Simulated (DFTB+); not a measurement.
# DFTB1 run of C3H3NO (isoxazole)

What is the energy change on altering one bond length of C3H3NO (isoxazole) at DFTB1? 

The calculation is run with DFTB+ 25.1.

6 further runs of the same task are left out: 6 set aside as unsound or not needed.

### Step 1. The system as given

The species is C3H3NO (8 atoms), meant as a singlet with charge 0. As SMILES, `c1cnoc1`. The shape is that of a GFN2-xTB optimisation.

Bond lengths: C1–C2 1.414 Å, C2–N3 1.303 Å, N3–O4 1.349 Å, C1–C5 1.363 Å, O4–C5 1.334 Å, C1–H6 1.069 Å, C2–H7 1.071 Å, C5–H8 1.072 Å. Some angles: C1–C2–N3 110.8°, C2–C1–C5 103.0°, C2–N3–O4 107.2°, N3–O4–C5 109.2°, C1–C5–O4 109.7°, C1–C2–H7 128.8°, N3–C2–H7 120.4°, C2–C1–H6 128.3°, C5–C1–H6 128.7°, C1–C5–H8 133.0°.

### Step 2. Energy and gradient at DFTB1

The input, dftb_in.hsd:

```
# DFTB1 energy and gradient
Geometry = GenFormat {
  8 C
  C N O H
     1  1     -0.444580      0.323190      0.550800
     2  1      0.933090      0.005650      0.570880
     3  2      1.301380     -0.528560     -0.558790
     4  3      0.209640     -0.583860     -1.349440
     5  1     -0.834460     -0.077180     -0.692240
     6  4     -1.032880      0.768220      1.324300
     7  4      1.643190      0.150390      1.359280
     8  4     -1.775370     -0.057850     -1.204790
}

Hamiltonian = DFTB {
  SCC = No
  SlaterKosterFiles = Type2FileNames {
    Prefix = "slakos/"
    Separator = ""
    Suffix = ".spl"
    LowerCaseTypeName = Yes
  }
  MaxAngularMomentum = {
    C = "p"
    N = "p"
    O = "p"
    H = "s"
  }
  Filling = Fermi {
    Temperature [Kelvin] = 300
  }
}

Analysis = {
  PrintForces = Yes
}

Options = {
  WriteResultsTag = Yes
}

ParserOptions = {
  ParserVersion = 14
}
```

On the command line:

```console
$ dftb+ > dftb.out
```

The log of the run:

```text
|  DFTB+ development version (commit: a23bfb2)

Reading input file 'dftb_in.hsd'
Parser version: 14

--------------------------------------------------------------------------------
Reading SK-files:
./slakos/cc.spl
./slakos/cn.spl
./slakos/co.spl
./slakos/ch.spl
./slakos/nn.spl
./slakos/no.spl
./slakos/nh.spl
./slakos/oo.spl
./slakos/oh.spl
./slakos/hh.spl
Done.

Processed input in HSD format written to 'dftb_pin.hsd'

Starting initialization...
--------------------------------------------------------------------------------
OpenMP threads:              1
Chosen random seed:          1785512871
Current stacksize:           unlimited
Mode:                        Static calculation
Self consistent charges:     No
Spin polarisation:           No
Nr. of up electrons:            13.000000
Nr. of down electrons:          13.000000
Periodic boundaries:         No
Electronic solver:           Relatively robust
Electronic temperature:              0.950045E-03 H      0.258520E-01 eV
Included shells:             C:  s, p
                             N:  s, p
                             O:  s, p
                             H:  s
Extra options:
                             Mulliken analysis
                             Force calculation
Force type                   original

--------------------------------------------------------------------------------

***  Geometry step: 0

Total Energy:                      -11.9464893523 H         -325.0805 eV
Extrapolated to 0K:                -11.9464893523 H         -325.0805 eV
Total Mermin free energy:          -11.9464893523 H         -325.0805 eV
Force related energy:              -11.9464893523 H         -325.0805 eV

--------------------------------------------------------------------------------
--------------------------------------------------------------------------------
--------------------------------------------------------------------------------
Missing                                +       0.00 (100.0%)       0.00 (100.0%)
Total                                  =       0.00 (100.0%)       0.00 (100.0%)
--------------------------------------------------------------------------------
```

detailed.out:

```text
Fermi distribution function

 Total charge:    -0.00000000

 Atomic gross charges (e)
 Atom           Charge
    1      -0.28458430
    2       0.04437360
    3      -0.29064204
    4      -0.04932114
    5       0.20152888
    6       0.13530222
    7       0.11894693
    8       0.12439584

Nr. of electrons (up):     26.00000000
Atom populations (up)
 Atom       Population
    1       4.28458430
    2       3.95562640
    3       5.29064204
    4       6.04932114
    5       3.79847112
    6       0.86469778
    7       0.88105307
    8       0.87560416

l-shell populations (up)
 Atom Sh.   l       Population
    1   1   0       1.23175889
    1   2   1       3.05282541
    2   1   0       1.18889484
    2   2   1       2.76673157
    3   1   0       1.53032899
    3   2   1       3.76031304
    4   1   0       1.70470581
    4   2   1       4.34461534
    5   1   0       1.16663031
    5   2   1       2.63184080
    6   1   0       0.86469778
    7   1   0       0.88105307
    8   1   0       0.87560416

Orbital populations (up)
 Atom Sh.   l   m       Population  Label
    1   1   0   0       1.23175889  s
    1   2   1  -1       1.11889208  p_y
    1   2   1   0       0.97831504  p_z
    1   2   1   1       0.95561829  p_x
    2   1   0   0       1.18889484  s
    2   2   1  -1       0.93724160  p_y
    2   2   1   0       0.91481232  p_z
    2   2   1   1       0.91467765  p_x
    3   1   0   0       1.53032899  s
    3   2   1  -1       1.33683854  p_y
    3   2   1   0       1.07649210  p_z
    3   2   1   1       1.34698240  p_x
    4   1   0   0       1.70470581  s
    4   2   1  -1       1.62553609  p_y
    4   2   1   0       1.59272063  p_z
    4   2   1   1       1.12635861  p_x
    5   1   0   0       1.16663031  s
    5   2   1  -1       0.90197666  p_y
    5   2   1   0       0.87762085  p_z
    5   2   1   1       0.85224330  p_x
    6   1   0   0       0.86469778  s
    7   1   0   0       0.88105307  s
    8   1   0   0       0.87560416  s

Fermi level:                        -0.1604822147 H           -4.3669 eV
Band energy:                       -12.4006386779 H         -337.4385 eV
TS:                                  0.0000000000 H            0.0000 eV
Band free energy (E-TS):           -12.4006386779 H         -337.4385 eV
Extrapolated E(0K):                -12.4006386779 H         -337.4385 eV
Output electrons (q):     26.0000000000

Energy H0:                         -12.4006386779 H         -337.4385 eV
Total Electronic energy:           -12.4006386779 H         -337.4385 eV
Repulsive energy:                    0.4541493256 H           12.3580 eV
Total energy:                      -11.9464893523 H         -325.0805 eV
Extrapolated to 0:                 -11.9464893523 H         -325.0805 eV
Total Mermin free energy:          -11.9464893523 H         -325.0805 eV
Force related energy:              -11.9464893523 H         -325.0805 eV

Non-constrained calculation

Non-SCC calculation

Total Forces
    1      0.006698739821     -0.000305186195      0.003308036739
    2      0.005108024504      0.013270184725      0.036472827453
    3      0.028146041792     -0.012832704213     -0.015603538035
    4     -0.010120211510     -0.010520224605     -0.032573714695
    5     -0.019193693468      0.000702923415     -0.009740153707
    6     -0.008419047228      0.006308940346      0.010906872924
    7      0.010066419685      0.002910147325      0.013369252012
    8     -0.012286273595      0.000465919201     -0.006139582691

Maximal derivative component:        0.364728E-01 au

Dipole moment:   -1.04684273    0.35862144    0.28163049 au
Dipole moment:   -2.66080902    0.91152486    0.71583336 Debye
```

Run time: 0.06 s. Hardware: 1 thread of Intel Xeon Platinum 8488C (Sapphire Rapids), shared host.

### Step 3. The distorted shape

The input, geo.gen:

```
8 C
C N O H
   1  1     -1.012680      0.207394     -0.079943
   2  1      0.364990     -0.110146     -0.059863
   3  2      0.733280     -0.644356     -1.189533
   4  3     -0.358460     -0.699656     -1.980183
   5  1     -1.402560     -0.192976     -1.322983
   6  4     -1.600980      0.652424      0.693557
   7  4      1.643190      0.150390      1.359280
   8  4     -2.343470     -0.173646     -1.835533
```

The input, dftb_in.hsd:

```
Geometry = GenFormat {
  <<< "geo.gen"
}
Hamiltonian = DFTB {
  SCC = No
  SlaterKosterFiles = Type2FileNames {
    Prefix = "slakos/"
    Separator = ""
    Suffix = ".spl"
    LowerCaseTypeName = Yes
  }
  MaxAngularMomentum {
    C = "p"
    N = "p"
    O = "p"
    H = "s"
  }
  Charge = 0
  Filling = Fermi {
    Temperature [Kelvin] = 300
  }
}
Analysis {
  PrintForces = Yes
}
Options {
  WriteResultsTag = Yes
}
ParserOptions {
  ParserVersion = 14
}
```

On the command line:

```console
$ dftb+ > output.log
```

The log of the run:

```text
|  DFTB+ development version (commit: a23bfb2)

Reading input file 'dftb_in.hsd'
Parser version: 14

--------------------------------------------------------------------------------
Reading SK-files:
./slakos/cc.spl
./slakos/cn.spl
./slakos/co.spl
./slakos/ch.spl
./slakos/nn.spl
./slakos/no.spl
./slakos/nh.spl
./slakos/oo.spl
./slakos/oh.spl
./slakos/hh.spl
Done.

Processed input in HSD format written to 'dftb_pin.hsd'

Starting initialization...
--------------------------------------------------------------------------------
OpenMP threads:              1
Chosen random seed:          1785512939
Current stacksize:           unlimited
Mode:                        Static calculation
Self consistent charges:     No
Spin polarisation:           No
Nr. of up electrons:            13.000000
Nr. of down electrons:          13.000000
Periodic boundaries:         No
Electronic solver:           Relatively robust
Electronic temperature:              0.950045E-03 H      0.258520E-01 eV
Included shells:             C:  s, p
                             N:  s, p
                             O:  s, p
                             H:  s
Extra options:
                             Mulliken analysis
                             Force calculation
Force type                   original

--------------------------------------------------------------------------------

***  Geometry step: 0

Total Energy:                      -11.8151485121 H         -321.5065 eV
Extrapolated to 0K:                -11.8151485121 H         -321.5065 eV
Total Mermin free energy:          -11.8151485121 H         -321.5065 eV
Force related energy:              -11.8151485121 H         -321.5065 eV

--------------------------------------------------------------------------------
--------------------------------------------------------------------------------
--------------------------------------------------------------------------------
Missing                                +       0.00 (100.0%)       0.00 (100.0%)
Total                                  =       0.00 (100.0%)       0.00 (100.0%)
--------------------------------------------------------------------------------
```

detailed.out:

```text
Fermi distribution function

 Total charge:    -0.00000000

 Atomic gross charges (e)
 Atom           Charge
    1      -0.23359572
    2       0.05357113
    3      -0.26765945
    4      -0.02405692
    5       0.21273372
    6       0.13393540
    7      -0.00201366
    8       0.12708549

Nr. of electrons (up):     26.00000000
Atom populations (up)
 Atom       Population
    1       4.23359572
    2       3.94642887
    3       5.26765945
    4       6.02405692
    5       3.78726628
    6       0.86606460
    7       1.00201366
    8       0.87291451

l-shell populations (up)
 Atom Sh.   l       Population
    1   1   0       1.22460092
    1   2   1       3.00899479
    2   1   0       1.27876686
    2   2   1       2.66766201
    3   1   0       1.51906544
    3   2   1       3.74859401
    4   1   0       1.70489793
    4   2   1       4.31915899
    5   1   0       1.16516521
    5   2   1       2.62210106
    6   1   0       0.86606460
    7   1   0       1.00201366
    8   1   0       0.87291451

Orbital populations (up)
 Atom Sh.   l   m       Population  Label
    1   1   0   0       1.22460092  s
    1   2   1  -1       1.11858426  p_y
    1   2   1   0       0.97321961  p_z
    1   2   1   1       0.91719092  p_x
    2   1   0   0       1.27876686  s
    2   2   1  -1       0.93925806  p_y
    2   2   1   0       0.89087132  p_z
    2   2   1   1       0.83753262  p_x
    3   1   0   0       1.51906544  s
    3   2   1  -1       1.33655732  p_y
    3   2   1   0       1.06926114  p_z
    3   2   1   1       1.34277555  p_x
    4   1   0   0       1.70489793  s
    4   2   1  -1       1.62434802  p_y
    4   2   1   0       1.57437144  p_z
    4   2   1   1       1.12043953  p_x
    5   1   0   0       1.16516521  s
    5   2   1  -1       0.90113894  p_y
    5   2   1   0       0.86921446  p_z
    5   2   1   1       0.85174766  p_x
    6   1   0   0       0.86606460  s
    7   1   0   0       1.00201366  s
    8   1   0   0       0.87291451  s

Fermi level:                        -0.2065206394 H           -5.6197 eV
Band energy:                       -12.2620231051 H         -333.6666 eV
TS:                                  0.0000000000 H            0.0000 eV
Band free energy (E-TS):           -12.2620231051 H         -333.6666 eV
Extrapolated E(0K):                -12.2620231051 H         -333.6666 eV
Output electrons (q):     26.0000000000

Energy H0:                         -12.2620231051 H         -333.6666 eV
Total Electronic energy:           -12.2620231051 H         -333.6666 eV
Repulsive energy:                    0.4468745930 H           12.1601 eV
Total energy:                      -11.8151485121 H         -321.5065 eV
Extrapolated to 0:                 -11.8151485121 H         -321.5065 eV
Total Mermin free energy:          -11.8151485121 H         -321.5065 eV
Force related energy:              -11.8151485121 H         -321.5065 eV

Non-constrained calculation

Non-SCC calculation

Total Forces
    1      0.000140980921      0.005993506661      0.015287269697
    2      0.059400793699      0.017692668518      0.080004581395
    3      0.038669036164     -0.009637315568     -0.001269301801
    4     -0.007624690389     -0.010471505331     -0.030960905282
    5     -0.015550905283      0.000608496264     -0.007801622969
    6     -0.008484102230      0.006354381637      0.010983066943
    7     -0.053897885343     -0.011359690577     -0.060777451152
    8     -0.012653227539      0.000819458397     -0.005465636831

Maximal derivative component:        0.800046E-01 au

Dipole moment:   -1.40872423    0.30030010   -0.08137870 au
Dipole moment:   -3.58062014    0.76328679   -0.20684405 Debye
```

Wall time 0.06 s (1 thread of Intel Xeon Platinum 8488C (Sapphire Rapids), shared host).

### Step 4. Results

At DFTB1:

| quantity | value |
| --- | --- |
| first shape: total energy | -11.94649 Eh |
| first shape: dipole moment | 2.90 D |
| first shape: HOMO energy | -7.12 eV |
| first shape: LUMO energy | -1.62 eV |
| first shape: HOMO–LUMO gap | 5.50 eV |
| first shape: largest force on an atom | 2.013 eV/Å |
| distorted shape: total energy | -11.81515 Eh |
| distorted shape: dipole moment | 3.67 D |
| distorted shape: HOMO energy | -7.12 eV |
| distorted shape: LUMO energy | -4.12 eV |
| distorted shape: HOMO–LUMO gap | 3.00 eV |
| distorted shape: largest force on an atom | 5.204 eV/Å |
| energy change with the C2–H7 bond stretched from 1.071 to 1.928 Å | 3.574 eV |

With the C2–H7 bond stretched from 1.071 to 1.928 Å the energy rises by 3.57 eV (82 kcal/mol). The first shape isn't relaxed at this level, so the change isn't measured from a minimum. The largest force (first shape) is 2.01 eV/Å: the shape isn't a stationary point for this species at this level. The dipole (first shape) comes from point charges on the atoms alone, without atomic dipoles, so it is partial. The dipole (distorted shape) comes from point charges on the atoms alone, without atomic dipoles, so it is partial. Mulliken charges (distorted shape) run from -0.27 on N3 to +0.21 on C5.
